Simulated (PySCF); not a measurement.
# Solver options tried on BH, part 2 of 3

PySCF 2.14.0; each run moves one setting of the base script, with the edits that it forces. Earlier steps stand in the parts before.

## Step 4: DIIS space 4

Run 2 changes DIIS space: default → 4.

input.py reads:

```python
from pyscf import gto, scf, mcscf

mol = gto.M(
    atom='B 0 0 0; H 0 0 1.305',
    basis='crenbl',
    ecp={'B': 'crenbl'},
    charge=0,
    spin=0,
    verbose=4,
)
mf = scf.RHF(mol)
mf.diis_space = 4
mf.kernel()
mc = mcscf.CASSCF(mf, 2, 2)
mc.kernel()
mc.analyze()
mf.dip_moment()
print('orbital energies (hartree):', mf.mo_energy[..., max(0, mol.nelec[1]-3):mol.nelec[0]+3].round(4))
```

Run with:

```bash
> OMP_NUM_THREADS=1 python input.py
```

What it wrote:

```text
[... 24 set-up lines left out, the same as in an earlier log ...]
level_shift factor = 0
[... 2 set-up lines left out, the same as in an earlier log ...]
diis_space = 4
[... 8 set-up lines left out, the same as in an earlier log ...]
init E= -1.75864907046448
  HOMO = -0.171772670861662  LUMO = 0.00936610830850275  gap/eV = 4.92904
cycle= 1 E= -3.10874591720053  delta_E= -1.35  |g|= 0.214  |ddm|= 1.11
  HOMO = -0.365106670170827  LUMO = 0.023904669093947  gap/eV = 10.58554
cycle= 2 E= -3.12230460034166  delta_E= -0.0136  |g|= 0.0307  |ddm|= 0.288
  HOMO = -0.344119640568263  LUMO = 0.0485496471996679  gap/eV = 10.68508
cycle= 3 E= -3.12306227642502  delta_E= -0.000758  |g|= 0.0115  |ddm|= 0.0623
  HOMO = -0.344017029386477  LUMO = 0.0489364594900426  gap/eV = 10.69281
cycle= 4 E= -3.12320697452079  delta_E= -0.000145  |g|= 0.00128  |ddm|= 0.0455
  HOMO = -0.344115257373314  LUMO = 0.0486956981785598  gap/eV = 10.68893
cycle= 5 E= -3.1232094173219  delta_E= -2.44e-06  |g|= 0.000127  |ddm|= 0.0107
  HOMO = -0.344152550853175  LUMO = 0.0486722535802661  gap/eV = 10.68931
cycle= 6 E= -3.12320943923087  delta_E= -2.19e-08  |g|= 1.87e-05  |ddm|= 0.00131
  HOMO = -0.344147855942463  LUMO = 0.0486735505513139  gap/eV = 10.68921
cycle= 7 E= -3.12320943954459  delta_E= -3.14e-10  |g|= 2.39e-06  |ddm|= 0.000152
  HOMO = -0.344147064119806  LUMO = 0.0486741845751376  gap/eV = 10.68921
Extra cycle  E= -3.12320943954782  delta_E= -3.22e-12  |g|= 6.77e-07  |ddm|= 7.39e-06
converged SCF energy = -3.12320943954782

******** <class 'pyscf.mcscf.mc1step.CASSCF'> ********
CAS (1e+1e, 2o), ncore = 1, nvir = 17
max_cycle_macro = 50
max_cycle_micro = 4
conv_tol = 1e-07
conv_tol_grad = None
orbital rotation max_stepsize = 0.02
orbital rotation threshold for CI restart = 0.01
augmented hessian ah_max_cycle = 30
augmented hessian ah_conv_tol = 1e-12
augmented hessian ah_linear dependence = 1e-14
augmented hessian ah_level shift = 1e-08
augmented hessian ah_start_tol = 2.5
augmented hessian ah_start_cycle = 3
augmented hessian ah_grad_trust_region = 3
kf_trust_region = 3
kf_interval = 4
ci_response_space = 4
ci_grad_trust_region = 3
with_dep4 0
natorb = False
canonicalization = True
sorting_mo_energy = False
ao2mo_level = 2
internal_rotation = False
******** <class 'pyscf.fci.direct_spin1.FCISolver'> ********
max. cycles = 50
conv_tol = 1e-08
davidson only = False
linear dependence = 1e-12
level shift = 0.001
max iter space = 12
nroots = 1
pspace_size = 400
spin = None
CASCI E = -3.12792437279590  S^2 = 0.0000000
Set conv_tol_grad to 0.000316228
macro iter   1 ( 21 JK    4 micro), CASSCF E = -3.13689908355633  dE = -8.97471076e-03  S^2 = 0.0000000
               |grad[o]|=0.0113  |grad[c]|=0.0134  |ddm|=0.0588  |maxRot[o]|=0.301
macro iter   2 ( 21 JK    4 micro), CASSCF E = -3.13969126265644  dE = -2.79217910e-03  S^2 = 0.0000000
               |grad[o]|=0.0108  |grad[c]|=0.015  |ddm|=0.0183  |maxRot[o]|=0.156
macro iter   3 ( 21 JK    4 micro), CASSCF E = -3.14113876119721  dE = -1.44749854e-03  S^2 = 0.0000000
               |grad[o]|=0.00662  |grad[c]|=0.0153  |ddm|=0.0261  |maxRot[o]|=0.163
macro iter   4 ( 20 JK    4 micro), CASSCF E = -3.14132544352474  dE = -1.86682328e-04  S^2 = 0.0000000
               |grad[o]|=0.00334  |grad[c]|=0.00296  |ddm|=0.00993  |maxRot[o]|= 0.08
macro iter   5 ( 10 JK    3 micro), CASSCF E = -3.14132667276206  dE = -1.22923732e-06  S^2 = 0.0000000
               |grad[o]|=0.000879  |grad[c]|=8.87e-06  |ddm|=0.000529  |maxRot[o]|=0.0321
macro iter   6 (  4 JK    1 micro), CASSCF E = -3.14132669003494  dE = -1.72728765e-08  S^2 = 0.0000000
               |grad[o]|=6.35e-05  |grad[c]|=2.07e-05  |ddm|=4.46e-05  |maxRot[o]|=0.00704
1-step CASSCF converged in   6 macro ( 97 JK  20 micro) steps
CASSCF canonicalization
Density matrix diagonal elements [1.92592678 0.07407322]
CASSCF energy = -3.14132669003494
CASCI E = -3.14132669003494  E(CI) = -1.38939596453401  S^2 = 0.0000000
Natural occ [1.92592678 0.07407322]
Natural orbital (expansion on meta-Lowdin AOs) in CAS space
               #1        #2
0 B 2s          -0.89899  -0.00000
0 B 3s          -0.03741  -0.00000
0 B 4s          -0.10722  -0.00000
0 B 5s          -0.09262   0.00000
0 B 2px         -0.00000   0.97756
0 B 2py         -0.00000  -0.18333
0 B 2pz         -0.39982   0.00000
0 B 3px         -0.00000   0.09200
0 B 3py          0.00000  -0.01725
0 B 3pz          0.03951   0.00000
0 B 4px         -0.00000   0.04011
0 B 4py          0.00000  -0.00752
0 B 4pz          0.01506   0.00000
0 B 5px          0.00000  -0.01806
0 B 5py         -0.00000   0.00339
0 B 5pz         -0.00999   0.00000
1 H 1s           0.09027  -0.00000
1 H 2s          -0.01358   0.00000
1 H 3s          -0.01522  -0.00000
1 H 4s           0.00605   0.00000
<mo_coeff-mcscf|mo_coeff-hf>  1      1        0.82170598
<mo_coeff-mcscf|mo_coeff-hf>  1      2       -0.56988279
<mo_coeff-mcscf|mo_coeff-hf>  2      1        0.56987440
<mo_coeff-mcscf|mo_coeff-hf>  2      2        0.82158162
<mo_coeff-mcscf|mo_coeff-hf>  3      3        0.90176925
<mo_coeff-mcscf|mo_coeff-hf>  3      8       -0.41521725
<mo_coeff-mcscf|mo_coeff-hf>  4      4        0.99974518
<mo_coeff-mcscf|mo_coeff-hf>  5      5        0.99981833
<mo_coeff-mcscf|mo_coeff-hf>  6      6        0.99957299
<mo_coeff-mcscf|mo_coeff-hf>  7      3        0.43103527
<mo_coeff-mcscf|mo_coeff-hf>  7      8        0.86937351
<mo_coeff-mcscf|mo_coeff-hf>  8      7        0.99952193
<mo_coeff-mcscf|mo_coeff-hf>  9      9        0.96350780
<mo_coeff-mcscf|mo_coeff-hf>  10     10       0.99996022
<mo_coeff-mcscf|mo_coeff-hf>  11     11       0.99996572
<mo_coeff-mcscf|mo_coeff-hf>  12     13       0.97695750
<mo_coeff-mcscf|mo_coeff-hf>  13     12       0.97728785
<mo_coeff-mcscf|mo_coeff-hf>  14     14       0.99999385
<mo_coeff-mcscf|mo_coeff-hf>  15     15       0.99999988
<mo_coeff-mcscf|mo_coeff-hf>  16     16       0.46250509
<mo_coeff-mcscf|mo_coeff-hf>  16     17       0.88661660
<mo_coeff-mcscf|mo_coeff-hf>  17     16       0.88659590
<mo_coeff-mcscf|mo_coeff-hf>  17     17      -0.46249429
<mo_coeff-mcscf|mo_coeff-hf>  18     18       0.99999993
<mo_coeff-mcscf|mo_coeff-hf>  19     19       1.00000000
<mo_coeff-mcscf|mo_coeff-hf>  20     20       0.99999999
** Largest CI components **
  [alpha occ-orbitals] [beta occ-orbitals]            CI coefficient
  [0]                  [0]                             0.981306981627
  [1]                  [1]                            -0.192448974562
 ** Mulliken pop on meta-lowdin orthogonal AOs  **
 ** Mulliken pop  **
pop of  0 B 2s            1.65544
pop of  0 B 3s            0.01337
pop of  0 B 4s            0.02237
pop of  0 B 5s            0.01660
pop of  0 B 2px           0.07079
pop of  0 B 2py           0.00249
pop of  0 B 2pz           1.17337
pop of  0 B 3px           0.00063
pop of  0 B 3py           0.00002
pop of  0 B 3pz           0.00636
pop of  0 B 4px           0.00012
pop of  0 B 4py           0.00000
pop of  0 B 4pz           0.00044
pop of  0 B 5px           0.00002
pop of  0 B 5py           0.00000
pop of  0 B 5pz           0.00020
pop of  1 H 1s            1.03420
pop of  1 H 2s            0.00223
pop of  1 H 3s            0.00045
pop of  1 H 4s            0.00091
 ** Mulliken atomic charges  **
charge of    0B =      0.03778
charge of    1H =     -0.03778
Mulliken spin population analysis on meta-Lowdin AOs:
 ** Mulliken pop on meta-lowdin orthogonal AOs  **
 ** Mulliken pop  **
pop of  0 B 2s           -0.00000
pop of  0 B 3s           -0.00000
pop of  0 B 4s           -0.00000
pop of  0 B 5s           -0.00000
pop of  0 B 2px           0.00000
pop of  0 B 2py          -0.00000
pop of  0 B 2pz           0.00000
pop of  0 B 3px           0.00000
pop of  0 B 3py          -0.00000
pop of  0 B 3pz           0.00000
pop of  0 B 4px          -0.00000
pop of  0 B 4py           0.00000
pop of  0 B 4pz           0.00000
pop of  0 B 5px           0.00000
pop of  0 B 5py          -0.00000
pop of  0 B 5pz           0.00000
pop of  1 H 1s            0.00000
pop of  1 H 2s           -0.00000
pop of  1 H 3s           -0.00000
pop of  1 H 4s           -0.00000
 ** Mulliken atomic charges  **
charge of    0B =      3.00000
charge of    1H =      1.00000
spop of 0 B 2s         -0.00000
spop of 0 B 3s         -0.00000
spop of 0 B 4s         -0.00000
spop of 0 B 5s         -0.00000
spop of 0 B 2px         0.00000
spop of 0 B 2py        -0.00000
spop of 0 B 2pz         0.00000
spop of 0 B 3px         0.00000
spop of 0 B 3py        -0.00000
spop of 0 B 3pz         0.00000
spop of 0 B 4px        -0.00000
spop of 0 B 4py         0.00000
spop of 0 B 4pz         0.00000
spop of 0 B 5px         0.00000
spop of 0 B 5py        -0.00000
spop of 0 B 5pz         0.00000
spop of 1 H 1s          0.00000
spop of 1 H 2s         -0.00000
spop of 1 H 3s         -0.00000
spop of 1 H 4s         -0.00000
Mulliken atomic spins:
spin of  0B =      0.00000
spin of  1H =      0.00000
Dipole moment(X, Y, Z, Debye): -0.00000, -0.00000,  1.61725
orbital energies (hartree): [-0.6379 -0.3441  0.0487  0.0487  0.154 ]
```

Run time: 1.2 s. Hardware: 1 thread of Arm Neoverse V1, shared host.

Result: E(SCF) = -3.123209 Eh (no change), 7 cycles, E(CAS) − E(SCF) = -0.01812 Eh, μ = 1.62 D (of the SCF density).

Natural occupations of the active orbitals: 1.93, 0.07. All lie within 0.1 of a whole number.

## Step 5: Initial guess 1e

Run 3 changes initial guess: minao → 1e.

input.py reads:

```python
from pyscf import gto, scf, mcscf

mol = gto.M(
    atom='B 0 0 0; H 0 0 1.305',
    basis='crenbl',
    ecp={'B': 'crenbl'},
    charge=0,
    spin=0,
    verbose=4,
)
mf = scf.RHF(mol)
mf.init_guess = '1e'
mf.kernel()
mc = mcscf.CASSCF(mf, 2, 2)
mc.kernel()
mc.analyze()
mf.dip_moment()
print('orbital energies (hartree):', mf.mo_energy[..., max(0, mol.nelec[1]-3):mol.nelec[0]+3].round(4))
```

Run with:

```bash
> OMP_NUM_THREADS=1 python input.py
```

What it wrote:

```text
[... 22 set-up lines left out, the same as in an earlier log ...]
initial guess = 1e
[... 12 set-up lines left out, the same as in an earlier log ...]
Initial guess from hcore.
  HOMO = -1.57159412275877  LUMO = -1.5242885545913  gap/eV = 1.28725
init E= -2.84484376795499
  HOMO = -0.188643310357566  LUMO = 0.147525412270089  gap/eV = 9.14762
cycle= 1 E= -3.12014028714068  delta_E= -0.275  |g|= 0.0708  |ddm|= 1.85
  HOMO = -0.339275838173072  LUMO = 0.0539251601268387  gap/eV = 10.69954
cycle= 2 E= -3.12307702303113  delta_E= -0.00294  |g|= 0.0117  |ddm|= 0.194
  HOMO = -0.343496257881023  LUMO = 0.0495059012745095  gap/eV = 10.69413
cycle= 3 E= -3.12320479413501  delta_E= -0.000128  |g|= 0.00212  |ddm|= 0.0608
  HOMO = -0.344268094765307  LUMO = 0.0485737132511543  gap/eV = 10.68977
cycle= 4 E= -3.12320933092008  delta_E= -4.54e-06  |g|= 0.000311  |ddm|= 0.0157
  HOMO = -0.344140490247753  LUMO = 0.0486854732130208  gap/eV = 10.68934
cycle= 5 E= -3.12320943401782  delta_E= -1.03e-07  |g|= 6.55e-05  |ddm|= 0.00194
  HOMO = -0.344147489854827  LUMO = 0.0486741706070453  gap/eV = 10.68922
cycle= 6 E= -3.12320943933225  delta_E= -5.31e-09  |g|= 1.26e-05  |ddm|= 0.00038
  HOMO = -0.344146506472231  LUMO = 0.0486745148983091  gap/eV = 10.68920
cycle= 7 E= -3.12320943954627  delta_E= -2.14e-10  |g|= 1.3e-06  |ddm|= 9.41e-05
  HOMO = -0.344146971016296  LUMO = 0.0486741913148849  gap/eV = 10.68921
Extra cycle  E= -3.12320943954786  delta_E= -1.6e-12  |g|= 4.81e-07  |ddm|= 6.04e-06
converged SCF energy = -3.12320943954786

******** <class 'pyscf.mcscf.mc1step.CASSCF'> ********
CAS (1e+1e, 2o), ncore = 1, nvir = 17
max_cycle_macro = 50
max_cycle_micro = 4
conv_tol = 1e-07
conv_tol_grad = None
orbital rotation max_stepsize = 0.02
orbital rotation threshold for CI restart = 0.01
augmented hessian ah_max_cycle = 30
augmented hessian ah_conv_tol = 1e-12
augmented hessian ah_linear dependence = 1e-14
augmented hessian ah_level shift = 1e-08
augmented hessian ah_start_tol = 2.5
augmented hessian ah_start_cycle = 3
augmented hessian ah_grad_trust_region = 3
kf_trust_region = 3
kf_interval = 4
ci_response_space = 4
ci_grad_trust_region = 3
with_dep4 0
natorb = False
canonicalization = True
sorting_mo_energy = False
ao2mo_level = 2
internal_rotation = False
******** <class 'pyscf.fci.direct_spin1.FCISolver'> ********
max. cycles = 50
conv_tol = 1e-08
davidson only = False
linear dependence = 1e-12
level shift = 0.001
max iter space = 12
nroots = 1
pspace_size = 400
spin = None
CASCI E = -3.12792437259445  S^2 = 0.0000000
Set conv_tol_grad to 0.000316228
macro iter   1 ( 21 JK    4 micro), CASSCF E = -3.13614679607160  dE = -8.22242348e-03  S^2 = 0.0000000
               |grad[o]|=0.0113  |grad[c]|=0.013  |ddm|=0.0602  |maxRot[o]|=0.245
macro iter   2 ( 21 JK    4 micro), CASSCF E = -3.13925224189843  dE = -3.10544583e-03  S^2 = 0.0000000
               |grad[o]|=0.0114  |grad[c]|=0.0148  |ddm|=0.015  |maxRot[o]|=0.155
macro iter   3 ( 21 JK    4 micro), CASSCF E = -3.14097326900609  dE = -1.72102711e-03  S^2 = 0.0000000
               |grad[o]|=0.00733  |grad[c]|=0.0152  |ddm|=0.0255  |maxRot[o]|=0.161
macro iter   4 ( 21 JK    4 micro), CASSCF E = -3.14132364335988  dE = -3.50374354e-04  S^2 = 0.0000000
               |grad[o]|=0.00375  |grad[c]|=0.00605  |ddm|=0.0153  |maxRot[o]|=0.117
macro iter   5 (  4 JK    1 micro), CASSCF E = -3.14132668958622  dE = -3.04622634e-06  S^2 = 0.0000000
               |grad[o]|=0.00154  |grad[c]|=3.33e-05  |ddm|=6.86e-05  |maxRot[o]|=0.0314
macro iter   6 (  1 JK    1 micro), CASSCF E = -3.14132668958622  dE =  0.00000000e+00  S^2 = 0.0000000
               |grad[o]|=1.84e-05  |grad[c]|=2.64e-15  |ddm|=8.89e-16  |maxRot[o]|=    0
1-step CASSCF converged in   6 macro ( 89 JK  18 micro) steps
CASSCF canonicalization
Density matrix diagonal elements [1.92592541 0.07407459]
CASSCF energy = -3.14132668958622
CASCI E = -3.14132668958622  E(CI) = -1.38940477844709  S^2 = 0.0000000
Natural occ [1.92592541 0.07407459]
Natural orbital (expansion on meta-Lowdin AOs) in CAS space
               #1        #2
0 B 2s          -0.89899  -0.00000
0 B 3s          -0.03740  -0.00000
0 B 4s          -0.10721  -0.00000
0 B 5s          -0.09262  -0.00000
0 B 2px         -0.00000  -0.00275
0 B 2py          0.00000   0.99460
0 B 2pz         -0.39981   0.00000
0 B 3px          0.00000  -0.00023
0 B 3py         -0.00000   0.09357
0 B 3pz          0.03951   0.00000
0 B 4px          0.00000  -0.00011
0 B 4py         -0.00000   0.04080
0 B 4pz          0.01506   0.00000
0 B 5px         -0.00000   0.00005
0 B 5py          0.00000  -0.01836
0 B 5pz         -0.00999  -0.00000
1 H 1s           0.09028  -0.00000
1 H 2s          -0.01358  -0.00000
1 H 3s          -0.01522  -0.00000
1 H 4s           0.00605   0.00000
<mo_coeff-mcscf|mo_coeff-hf>  1      1        0.82169652
<mo_coeff-mcscf|mo_coeff-hf>  1      2       -0.56989633
<mo_coeff-mcscf|mo_coeff-hf>  2      1        0.56988803
<mo_coeff-mcscf|mo_coeff-hf>  2      2        0.82157216
<mo_coeff-mcscf|mo_coeff-hf>  3      3        0.90139577
<mo_coeff-mcscf|mo_coeff-hf>  4      4        0.99931243
<mo_coeff-mcscf|mo_coeff-hf>  5      5        0.99981824
<mo_coeff-mcscf|mo_coeff-hf>  6      6        0.99957335
<mo_coeff-mcscf|mo_coeff-hf>  7      3        0.43081330
<mo_coeff-mcscf|mo_coeff-hf>  7      8        0.44736185
<mo_coeff-mcscf|mo_coeff-hf>  7      9        0.78359059
<mo_coeff-mcscf|mo_coeff-hf>  8      7        0.99952224
<mo_coeff-mcscf|mo_coeff-hf>  9      8        0.86842008
<mo_coeff-mcscf|mo_coeff-hf>  9      9       -0.49579229
<mo_coeff-mcscf|mo_coeff-hf>  10     10       0.99996024
<mo_coeff-mcscf|mo_coeff-hf>  11     11       0.99996573
<mo_coeff-mcscf|mo_coeff-hf>  12     12       0.98580558
<mo_coeff-mcscf|mo_coeff-hf>  13     13       0.98613909
<mo_coeff-mcscf|mo_coeff-hf>  14     14       0.99999385
<mo_coeff-mcscf|mo_coeff-hf>  15     15       0.99999988
<mo_coeff-mcscf|mo_coeff-hf>  16     16       0.98158749
<mo_coeff-mcscf|mo_coeff-hf>  17     17       0.98156455
<mo_coeff-mcscf|mo_coeff-hf>  18     18       0.99999993
<mo_coeff-mcscf|mo_coeff-hf>  19     19       1.00000000
<mo_coeff-mcscf|mo_coeff-hf>  20     20       0.99999999
** Largest CI components **
  [alpha occ-orbitals] [beta occ-orbitals]            CI coefficient
  [0]                  [0]                             0.981306632028
  [1]                  [1]                            -0.192450757179
 ** Mulliken pop on meta-lowdin orthogonal AOs  **
 ** Mulliken pop  **
pop of  0 B 2s            1.65543
pop of  0 B 3s            0.01336
pop of  0 B 4s            0.02237
pop of  0 B 5s            0.01660
pop of  0 B 2px           0.00000
pop of  0 B 2py           0.07328
pop of  0 B 2pz           1.17339
pop of  0 B 3px           0.00000
pop of  0 B 3py           0.00065
pop of  0 B 3pz           0.00636
pop of  0 B 4px           0.00000
pop of  0 B 4py           0.00012
pop of  0 B 4pz           0.00044
pop of  0 B 5px           0.00000
pop of  0 B 5py           0.00002
pop of  0 B 5pz           0.00020
pop of  1 H 1s            1.03419
pop of  1 H 2s            0.00223
pop of  1 H 3s            0.00045
pop of  1 H 4s            0.00091
 ** Mulliken atomic charges  **
charge of    0B =      0.03778
charge of    1H =     -0.03778
Mulliken spin population analysis on meta-Lowdin AOs:
 ** Mulliken pop on meta-lowdin orthogonal AOs  **
 ** Mulliken pop  **
pop of  0 B 2s            0.00000
pop of  0 B 3s            0.00000
pop of  0 B 4s            0.00000
pop of  0 B 5s           -0.00000
pop of  0 B 2px          -0.00000
pop of  0 B 2py           0.00000
pop of  0 B 2pz          -0.00000
pop of  0 B 3px          -0.00000
pop of  0 B 3py           0.00000
pop of  0 B 3pz          -0.00000
pop of  0 B 4px           0.00000
pop of  0 B 4py          -0.00000
pop of  0 B 4pz           0.00000
pop of  0 B 5px          -0.00000
pop of  0 B 5py           0.00000
pop of  0 B 5pz          -0.00000
pop of  1 H 1s           -0.00000
pop of  1 H 2s            0.00000
pop of  1 H 3s           -0.00000
pop of  1 H 4s            0.00000
 ** Mulliken atomic charges  **
charge of    0B =      3.00000
charge of    1H =      1.00000
spop of 0 B 2s          0.00000
spop of 0 B 3s          0.00000
spop of 0 B 4s          0.00000
spop of 0 B 5s         -0.00000
spop of 0 B 2px        -0.00000
spop of 0 B 2py         0.00000
spop of 0 B 2pz        -0.00000
spop of 0 B 3px        -0.00000
spop of 0 B 3py         0.00000
spop of 0 B 3pz        -0.00000
spop of 0 B 4px         0.00000
spop of 0 B 4py        -0.00000
spop of 0 B 4pz         0.00000
spop of 0 B 5px        -0.00000
spop of 0 B 5py         0.00000
spop of 0 B 5pz        -0.00000
spop of 1 H 1s         -0.00000
spop of 1 H 2s          0.00000
spop of 1 H 3s         -0.00000
spop of 1 H 4s          0.00000
Mulliken atomic spins:
spin of  0B =      0.00000
spin of  1H =      0.00000
Dipole moment(X, Y, Z, Debye):  0.00000,  0.00000,  1.61725
orbital energies (hartree): [-0.6379 -0.3441  0.0487  0.0487  0.154 ]
```

Wall time 1.2 s (1 thread of Arm Neoverse V1, shared host).

This run: E(SCF) = -3.123209 Eh (no change), 7 cycles, E(CAS) − E(SCF) = -0.01812 Eh, μ = 1.62 D (of the SCF density).

Natural occupations of the active orbitals: 1.93, 0.07. All lie within 0.1 of a whole number.

(Continued in part 3 of 3.)
